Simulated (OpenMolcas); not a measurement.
# triplet HCl at 6 levels

Aim: a comparison of 6 runs (ROHF/3-21G, UHF/3-21G, U-r2SCAN/3-21G, UM06-2X/3-21G, ROMP2/3-21G, ROCCSD(T)/3-21G) of triplet HCl. 

Program for the calculation: OpenMolcas 26.06.

## (1) The molecule

HCl has 2 atoms, charge 0, and is taken as a triplet. As SMILES of the parent species, `Cl`. The shape is that of a PBE0-D4/def2-TZVP optimisation. That shape belongs to the parent species and isn't relaxed for this state.

Bond lengths: Cl1–H2 1.279 Å.

## (2) The energy at ROHF/3-21G (run 1)

The input, mol.xyz:

```xyz
2

Cl     0.546000    -0.178500     0.280800
H     -0.546000     0.178500    -0.280800
```

The input, step1.input:

```
>>> EXPORT MOLCAS_PRINT=2

&GATEWAY
 BasLib = $CurrDir
 Coord = mol.xyz
 Basis = 3-21G
 Group = NoSym

&SEWARD

&SCF
 UHF
 Spin = 3
 PrOrbitals = 1 1

&RASSCF
 FileOrb = $Project.UnaOrb
 Spin = 3
 Nactel = 2 0 0
 Inactive = 8
 Ras2 = 2
 OutOrbitals = Canonical
 OrbListing = Nothing
```

The basis set 3-21G is read from a file made from the Basis Set Exchange's data (not shown).

On the command line:

```bash
export MOLCAS_MEM=1860
pymolcas step1.input > step1.log
```

The program printed:

```text
--- Start Module: gateway ---
[...]
--- Stop Module: gateway /rc=_RC_ALL_IS_WELL_ ---
[...]
      Basis functions           15
[...]
--- Start Module: scf ---
[...]
       Convergence after  19 Iterations
[...]
::    Total SCF energy                               -457.5986065811
[...]
      Total spin, S                                     1.0003717271
[...]
--- Stop Module: scf /rc=_RC_ALL_IS_WELL_ ---
--- Start Module: rasscf ---
[...]
      Number of active orbitals                  2
[...]
      Spin quantum number                      1.0
[...]
      Active orbitals                            2
[...]
      Number of CSFs                             1
[...]
      Number of root(s) required                 1
[...]
      Convergence after  6 iterations
[...]
      printout of CI-coefficients larger than  0.05 for root  1
      energy=    -457.598072
      conf/sym  11     Coeff  Weight
             1  uu   1.00000 1.00000
      Natural orbitals and occupation numbers for root  1
      sym 1:   1.000000   1.000000
      ************************************************************************************************************************
      *                                                    Final results                                                     *
[...]
::    RASSCF root number  1 Total energy:   -457.59807246
[...]
      Total electronic charge=   18.000000
      Total            charge=   -0.000000
[...]
      Dipole Moment (debye):
      Origin of the operator (angstrom)=    0.5154   -0.1685    0.2651
                   X=  1.1616E+00               Y= -3.7976E-01               Z=  5.9740E-01           Total=  1.3603E+00
      Quadrupole Moment (debye*angstrom):
[...]
--- Stop Module: rasscf /rc=_RC_ALL_IS_WELL_ ---
[...]
```

It took 2.4 s on 1 thread of Arm Neoverse V1, shared host; peak memory 0.37 GiB.

## (3) A single-point energy at UHF/3-21G (run 2)

mol.xyz is that of step 2.

The input, mol.input:

```
&GATEWAY
  BasLib
  $CurrDir
  Coord
  mol.xyz
  Basis
  3-21G
  Group
  NoSym

&SEWARD

&SCF
  UHF
  Spin
  3
  Thresholds
  1e-10 1e-07 1e-07 1e-05
  PrOrbitals
  1 1
```

The basis set 3-21G is read from a file made from the Basis Set Exchange's data (not shown).

On the command line:

```bash
export MOLCAS_MEM=1860
pymolcas mol.input > mol.log
```

The program printed:

```text
--- Start Module: gateway ---
[...]
--- Stop Module: gateway /rc=_RC_ALL_IS_WELL_ ---
--- Start Module: seward ---
[...]
      Basis functions           15
--- Stop Module: seward /rc=_RC_ALL_IS_WELL_ ---
--- Start Module: scf ---
[...]
       Convergence after  22 Iterations
[...]
::    Total SCF energy                               -457.5986065811
[...]
      Total spin, S                                     1.0003717281
[...]
      Total electronic charge=   18.000000
      Total            charge=   -0.000000
[...]
      Dipole Moment (debye):
      Origin of the operator (angstrom)=    0.5154   -0.1685    0.2651
                   X=  1.1539E+00               Y= -3.7723E-01               Z=  5.9342E-01           Total=  1.3512E+00
      Quadrupole Moment (debye*angstrom):
[...]
--- Stop Module: scf /rc=_RC_ALL_IS_WELL_ ---
[...]
```

Wall time 1.9 s (1 thread of Arm Neoverse V1, shared host); peak memory 0.37 GiB.

Runs 3 to 4 aren't shown in full; the table further down has their settings and results.

## (4) The energy at ROMP2/3-21G (run 5)

mol.xyz is that of step 3.

The input, mol.inp:

```
* ClH ROMP2

&GATEWAY
  BasLib=$CurrDir
  Coord=mol.xyz
  Basis=3-21G
  Group=NoSym

&SEWARD

&SCF
  UHF
  Spin=3
  Thresholds=1e-10 1e-07 1e-07 1e-05
  PrOrbitals=1 1

&RASSCF
  FileOrb=$Project.UnaOrb
  Spin=3
  Nactel=2 0 0
  Inactive=8
  Ras2=2
  OutOrbitals=Canonical
  OrbListing=Nothing

&CASPT2
  IPEA=0.0
  Frozen=5
```

The basis set 3-21G is read from a file made from the Basis Set Exchange's data (not shown).

On the command line:

```bash
export MOLCAS_MEM=1860
pymolcas mol.inp > mol.log
```

The program printed:

```text
--- Start Module: gateway ---
[...]
--- Stop Module: gateway /rc=_RC_ALL_IS_WELL_ ---
[...]
      Basis functions           15
[...]
       Convergence after  22 Iterations
[...]
::    Total SCF energy                               -457.5986065811
[...]
      Total spin, S                                     1.0003717281
[...]
--- Start Module: rasscf ---
[...]
      Number of active orbitals                  2
[...]
      Spin quantum number                      1.0
[...]
      Active orbitals                            2
[...]
      Number of CSFs                             1
[...]
      Number of root(s) required                 1
[...]
      Convergence after  6 iterations
[...]
      printout of CI-coefficients larger than  0.05 for root  1
      energy=    -457.598072
      conf/sym  11     Coeff  Weight
             1  uu   1.00000 1.00000
      Natural orbitals and occupation numbers for root  1
      sym 1:   1.000000   1.000000
      ************************************************************************************************************************
      *                                                    Final results                                                     *
[...]
::    RASSCF root number  1 Total energy:   -457.59807246
[...]
      Total electronic charge=   18.000000
      Total            charge=   -0.000000
[...]
      Dipole Moment (debye):
      Origin of the operator (angstrom)=    0.5154   -0.1685    0.2651
                   X=  1.1616E+00               Y= -3.7976E-01               Z=  5.9740E-01           Total=  1.3603E+00
      Quadrupole Moment (debye*angstrom):
[...]
--- Stop Module: rasscf /rc=_RC_ALL_IS_WELL_ ---
--- Start Module: caspt2 ---
[...]
 ###    WARNING: User changed nr of frozen orbitals.                         ###
 ###############################################################################
[...]
      E2 (Variational):          -0.0352828060
      Total energy:            -457.6333552695
[...]
      Reference weight:           0.98665
[...]
::    CASPT2 Root  1     Total energy:   -457.63335527
[...]
--- Stop Module: caspt2 /rc=_RC_ALL_IS_WELL_ ---
[...]
```

It took 2.5 s on 1 thread of Arm Neoverse V1, shared host; peak memory 0.37 GiB.

## (5) A single-point energy at ROCCSD(T)/3-21G (run 6)

mol.xyz is that of step 4.

The input, mol.inp:

```
&GATEWAY
 BASLIB = $CurrDir
 COORD = mol.xyz
 BASIS = 3-21G
 GROUP = NoSym

&SEWARD

&SCF
 UHF
 SPIN = 3
 THRESHOLDS = 1e-10 1e-07 1e-07 1e-05
 PRORBITALS = 1 1

&RASSCF
 FILEORB = $Project.UnaOrb
 SPIN = 3
 NACTEL = 2 0 0
 INACTIVE = 8
 RAS2 = 2
 OUTORBITALS = Canonical
 ORBLISTING = Nothing

&MOTRA
 JOBIPH
 FROZEN = 5

&CCSDT
 CCT
 TRIPLES = 3
 ITERATIONS = 80
 ACCURACY = 1e-08
 EXTRAPOLATION = 5 4
```

The basis set 3-21G is read from a file made from the Basis Set Exchange's data (not shown).

On the command line:

```bash
export MOLCAS_MEM=1860
pymolcas mol.inp > mol.log
```

The program printed:

```text
--- Start Module: gateway ---
[...]
--- Stop Module: gateway /rc=_RC_ALL_IS_WELL_ ---
[...]
      Basis functions           15
[...]
       Convergence after  22 Iterations
[...]
::    Total SCF energy                               -457.5986065811
[...]
      Total spin, S                                     1.0003717281
[...]
      Number of active orbitals                  2
[...]
      Spin quantum number                      1.0
[...]
      Active orbitals                            2
[...]
      Number of CSFs                             1
[...]
      Number of root(s) required                 1
[...]
      Convergence after  6 iterations
[...]
      printout of CI-coefficients larger than  0.05 for root  1
      energy=    -457.598072
      conf/sym  11     Coeff  Weight
             1  uu   1.00000 1.00000
      Natural orbitals and occupation numbers for root  1
      sym 1:   1.000000   1.000000
      ************************************************************************************************************************
      *                                                    Final results                                                     *
[...]
::    RASSCF root number  1 Total energy:   -457.59807246
[...]
      Total electronic charge=   18.000000
      Total            charge=   -0.000000
[...]
      Dipole Moment (debye):
      Origin of the operator (angstrom)=    0.5154   -0.1685    0.2651
                   X=  1.1616E+00               Y= -3.7976E-01               Z=  5.9740E-01           Total=  1.3603E+00
      Quadrupole Moment (debye*angstrom):
[...]
--- Start Module: motra ---
[...]
      *** WARNING: Default frozen orbitals is overwritten by user input.
      *** Default values:   5
[...]
--- Stop Module: motra /rc=_RC_ALL_IS_WELL_ ---
--- Start Module: ccsdt ---
[...]
      Convergence after                    11  Iterations
      Total energy (diff) :    -457.63907217      -0.00000000
[...]
 METHOD                       : CCSD+T(CCSD)+<T3(1)WT1>+<T3(1)UT2> = CCSD(T)
[...]
       CCSD     =      -457.6390721712986
[...]
--- Stop Module: ccsdt /rc=_RC_ALL_IS_WELL_ ---
[...]
```

Run time: 2.6 s. Hardware: 1 thread of Arm Neoverse V1, shared host; peak memory 0.37 GiB.

## (6) All runs side by side

| run | level | SCF convergence threshold | integration grid | energy (Eh) | dipole moment (D) | wall time |
| --- | --- | --- | --- | --- | --- | --- |
| 1 | ROHF/3-21G | – | – | -457.598072 | 1.36 | 2.4 s |
| 2 | UHF/3-21G | 1e-10 | – | -457.598607 | 1.35 | 1.9 s |
| 3 | U-r2SCAN/3-21G | 1e-10 | UltraFine | -458.221010 | 1.43 | 6.3 s |
| 4 | UM06-2X/3-21G | 1e-10 | UltraFine | -458.250895 | 1.45 | 15 s |
| 5 | ROMP2/3-21G | 1e-10 | – | -457.633355 | – | 2.5 s |
| 6 | ROCCSD(T)/3-21G | 1e-10 | – | -457.639279 | – | 2.6 s |

## (7) Results

```
             quantity          value
  run 6: total energy  -457.63928 Eh
run 6: (T) correction      -0.21 mEh
```

**Reading.** Over runs 1, 2, 3, 4 the dipole moment (its size) runs from 1.35 D (UHF/3-21G) to 1.45 D (UM06-2X/3-21G). Totals of different functionals can't be ranked against each other. All runs together took 31 s, the longest 15 s.
